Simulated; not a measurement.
# Molecular dynamics of C₄H₅ClO

The input (input.yaml):

```yaml
crystal:
  periodic: [false, false, false]
  atoms:
    - { symbol: C, position_ang: [0.373688, -1.301683, 0.401093] }
    - { symbol: C, position_ang: [-0.127943, -0.055623, -0.33775] }
    - { symbol: C, position_ang: [-1.051697, -0.153796, -1.30642] }
    - { symbol: O, position_ang: [-1.835115, -0.251625, -2.235669] }
    - { symbol: C, position_ang: [0.301656, 1.302207, 0.14519] }
    - { symbol: Cl, position_ang: [-0.559593, 1.813018, 1.745802] }
    - { symbol: H, position_ang: [-0.041708, -2.219523, -0.038292] }
    - { symbol: H, position_ang: [0.079122, -1.253547, 1.463463] }
    - { symbol: H, position_ang: [1.474112, -1.355732, 0.352427] }
    - { symbol: H, position_ang: [1.37618, 1.31186, 0.406109] }
    - { symbol: H, position_ang: [0.076599, 2.107545, -0.575354] }
basis:
  gaussian: { orbitals: STO-3G }
hamiltonian:
  xc: r2scan
md:
  timestep: 0.5
  n_steps: 283
  ensemble: nve
  temperature: 300.0
  initial_velocities: maxwell_boltzmann
  seed: 427528
  masses: [{ species: H, mass: 2.014 }]
scf:
  lower_state_search: "off"
```

Command:

```bash
$ dft run input.yaml --threads 1 --pin off --max-ram 2048MiB --backend cpu --events-out ev --progress --plain --runs-dir out
```

It starts from a relaxed structure.

Output, in part (step lines, the closing report, with atoms numbered from 0):

```
md step     0: t =     0.00 fs  T =   300.0 K  F+E_penalty+E_count = -18579.26593970 eV  E_kin = 0.349002 eV  conserved = -18578.91693770 eV  (14 SCF iters)
md step     1: t =     0.50 fs  T =   297.6 K  F+E_penalty+E_count = -18579.26308889 eV  E_kin = 0.346168 eV  conserved = -18578.91692042 eV  (20 SCF iters)
md step     2: t =     1.00 fs  T =   290.5 K  F+E_penalty+E_count = -18579.25487853 eV  E_kin = 0.338007 eV  conserved = -18578.91687138 eV  (20 SCF iters)
md step     3: t =     1.50 fs  T =   279.6 K  F+E_penalty+E_count = -18579.24208339 eV  E_kin = 0.325286 eV  conserved = -18578.91679774 eV  (20 SCF iters)
md step     4: t =     2.00 fs  T =   265.8 K  F+E_penalty+E_count = -18579.22586838 eV  E_kin = 0.309158 eV  conserved = -18578.91671038 eV  (20 SCF iters)
md step     5: t =     2.50 fs  T =   250.1 K  F+E_penalty+E_count = -18579.20761565 eV  E_kin = 0.290993 eV  conserved = -18578.91662228 eV  (20 SCF iters)
md step     6: t =     3.00 fs  T =   234.0 K  F+E_penalty+E_count = -18579.18872057 eV  E_kin = 0.272175 eV  conserved = -18578.91654576 eV  (21 SCF iters)
md step     7: t =     3.50 fs  T =   218.3 K  F+E_penalty+E_count = -18579.17039733 eV  E_kin = 0.253907 eV  conserved = -18578.91649015 eV  (20 SCF iters)
[... lines left out ...]
md step   280: t =   140.00 fs  T =   123.3 K  F+E_penalty+E_count = -18579.06013928 eV  E_kin = 0.143461 eV  conserved = -18578.91667850 eV  (21 SCF iters)
md step   281: t =   140.50 fs  T =   125.4 K  F+E_penalty+E_count = -18579.06252990 eV  E_kin = 0.145856 eV  conserved = -18578.91667360 eV  (21 SCF iters)
md step   282: t =   141.00 fs  T =   126.4 K  F+E_penalty+E_count = -18579.06372065 eV  E_kin = 0.147072 eV  conserved = -18578.91664907 eV  (21 SCF iters)
md step   283: t =   141.50 fs  T =   126.8 K  F+E_penalty+E_count = -18579.06410929 eV  E_kin = 0.147500 eV  conserved = -18578.91660904 eV  (21 SCF iters)
Total energy: -18579.06411465 eV, -682.7680128712 hartree
Atom 0 at     0.352511    -1.356984     0.352502 Å, force     0.691419     0.784169    -0.033130 eV/Å
Atom 1 at    -0.183392    -0.103103    -0.367747 Å, force     0.385730     0.647399     1.433322 eV/Å
Atom 2 at    -1.093417    -0.216454    -1.334251 Å, force    -0.804013     0.210092    -1.660202 eV/Å
Atom 3 at    -1.765646    -0.299906    -2.362149 Å, force     0.371494    -0.012322     1.004953 eV/Å
Atom 4 at     0.215582     1.276497     0.173975 Å, force    -0.062912     0.110312    -0.184734 eV/Å
Atom 5 at    -0.514896     1.899284     1.838881 Å, force     0.114583    -0.704526    -0.542996 eV/Å
Atom 6 at    -0.066157    -2.296824    -0.048097 Å, force    -0.133019     0.245988     0.416816 eV/Å
Atom 7 at     0.219880    -1.202191     1.440304 Å, force    -0.421876    -0.561039    -0.145470 eV/Å
Atom 8 at     1.444545    -1.370432     0.201880 Å, force     0.112503    -0.226531    -0.111875 eV/Å
Atom 9 at     1.307059     1.360801     0.339996 Å, force    -0.025018    -0.390865     0.166576 eV/Å
Atom 10 at    -0.060512     2.104315    -0.496366 Å, force    -0.228891    -0.102677    -0.343259 eV/Å
Dipole moment:     0.249574    -0.302415    -0.379800 e Å
```

The steps, from the saved trajectory:

```tsv
time (fs)	T (K)	potential energy less start (eV)	conserved less start (meV/atom)
0	300	0.000	0.00
4.5	191	0.127	0.04
9	135	0.193	0.05
13.5	178	0.142	0.01
18	117	0.213	0.04
22.5	106	0.226	0.03
27	150	0.175	0.03
31.5	154	0.170	0.04
36	173	0.148	0.03
40.5	208	0.107	0.03
45	175	0.146	0.02
49.5	82	0.254	0.04
54	94	0.240	0.04
58.5	116	0.215	0.02
63	73	0.265	0.05
67.5	140	0.186	0.03
72	189	0.130	0.02
76.5	169	0.153	0.04
81	188	0.131	0.02
85.5	152	0.173	0.04
90	126	0.202	0.03
94.5	129	0.199	0.03
99	122	0.207	0.05
103.5	165	0.158	0.02
108	185	0.134	0.03
112.5	203	0.113	0.04
117	207	0.108	0.02
121.5	159	0.165	0.04
126	163	0.160	0.03
130.5	147	0.178	0.03
135	107	0.225	0.04
139.5	120	0.209	0.02
```

All steps were run. The conserved energy stayed within 0.051 meV per atom of its start (net change 0.03 meV per atom), so the integration is sound. Over the second half the temperature averaged 0.53 of the 300 K drawn at the start: a run that starts near a minimum puts about half its kinetic energy into the potential. A run of 0.14 ps of so small a system gives no equilibrium averages. Limits of this set-up: minimal basis.

The same pairs are bonded in the first frame and the last. Pairs count as bonded within 1.25 times the sum of covalent radii (0.12 Å more for H–H).

Last frame:

```xyz
11
Properties=species:S:1:pos:R:3
C 0.352 -1.357 0.352
C -0.183 -0.103 -0.368
C -1.093 -0.216 -1.334
O -1.766 -0.300 -2.362
C 0.216 1.276 0.174
Cl -0.515 1.899 1.839
H -0.066 -2.297 -0.048
H 0.220 -1.202 1.440
H 1.444 -1.370 0.202
H 1.307 1.361 0.340
H -0.060 2.104 -0.496
```

Time of the run: 13 min on 1 thread of Arm Neoverse V1 (shared host), peak memory 0.092 GiB.
